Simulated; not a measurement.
The input, for the program:

```yaml
crystal:
  periodic: [false, false, false]
  atoms:
    - {symbol: C, position_ang: [0.000000, -0.737915, 2.047677]}
    - {symbol: Ge, position_ang: [0.000000, 0.312984, 0.666010]}
    - {symbol: Cl, position_ang: [0.000000, -0.375144, -2.147048]}
    - {symbol: H, position_ang: [0.000000, -0.567755, 3.121493]}
basis:
  gaussian: {orbitals: cc-pVDZ}
magnetization: {spin_polarized: true, initial_magnetization: 0}
correlation: {method: bccd, electrons: outside_noble_gas}
scf: {omitted_lower_state_checks: [cluster_reference]}
output: {forces: true}
```

```sh
$ dft run in.yaml --threads 1 --pin off --events-out ev --progress --plain --max-ram 2393MiB
```

Task: Roughly how long does this take on 1 thread of Intel Xeon Platinum 8488C, shared host, and how much host memory?

Result: 26 s wall and 0.31 GiB.

```
these checks for a lower state are left out or cut short: cluster_reference
701 factors; integrals over basis functions are off by at most 7.0e-4 eV
mean field evaluation 1: about -70015.3358 eV, gradient 1.6e1 eV
mean field evaluation 2: about -70015.3402 eV, gradient 1.6e1 eV
mean field evaluation 4: about -70017.6652 eV, gradient 2.3e0 eV
mean field evaluation 8: about -70017.8143 eV, gradient 1.1e-1 eV
mean field evaluation 16: about -70017.9572 eV, gradient 1.1e0 eV
mean field evaluation 32: about -70018.7943 eV, gradient 2.4e-2 eV
mean field evaluation 64: about -70019.0546 eV, gradient 1.9e-6 eV
mean field evaluation 96: about -70012.9897 eV, gradient 1.8e1 eV
mean field evaluation 128: about -70019.0545 eV, gradient 8.6e-2 eV
mean field evaluation 160: about -70018.3015 eV, gradient 5.3e-2 eV
...
cycle  31  -9.22222789 eV  change   -7.3e-7 eV  update   1.8e-6
cycle  32  -9.22222759 eV  change    3.0e-7 eV  update   1.2e-6
cycle  33  -9.22222633 eV  change    1.3e-6 eV  update   9.5e-7
cycle  34  -9.22222555 eV  change    7.9e-7 eV  update   7.7e-7
cycle  35  -9.22222470 eV  change    8.4e-7 eV  update   6.5e-7
cycle  36  -9.22222452 eV  change    1.9e-7 eV  update   5.4e-7
cycle  37  -9.22222443 eV  change    8.7e-8 eV  update   4.5e-7
cycle  38  -9.22222421 eV  change    2.2e-7 eV  update   3.8e-7
cycle  39  -9.22222415 eV  change    6.0e-8 eV  update   3.5e-7
WARN: the results are in doubt because among natural orbitals full CI differs from the method by -0.155 eV
the calculation of the forces begins
mean field evaluation 224: about -70019.0481 eV, gradient 2.9e-2 eV
Total energy: -70028.27681479 eV, -2573.4917060726 hartree
Atom 0 at     0.000000    -0.737915     2.047677 Å, force    -0.000000    -0.809884     0.666787 eV/Å
Atom 1 at     0.000000     0.312984     0.666010 Å, force     0.000000     0.448096    -3.280601 eV/Å
Atom 2 at     0.000000    -0.375144    -2.147048 Å, force    -0.000000     0.450306     2.075320 eV/Å
Atom 3 at     0.000000    -0.567755     3.121493 Å, force     0.000000    -0.088519     0.538494 eV/Å
Dipole moment:    -0.000000     0.236860     0.620433 e Å
In doubt: among natural orbitals full CI differs from the method by -0.155 eV
Checks for a lower state left out: cluster_reference
```

Forces (eV/Å):
```
C    0.000 -0.810  0.667
Ge   0.000  0.448 -3.281
Cl   0.000  0.450  2.075
H    0.000 -0.089  0.538
```
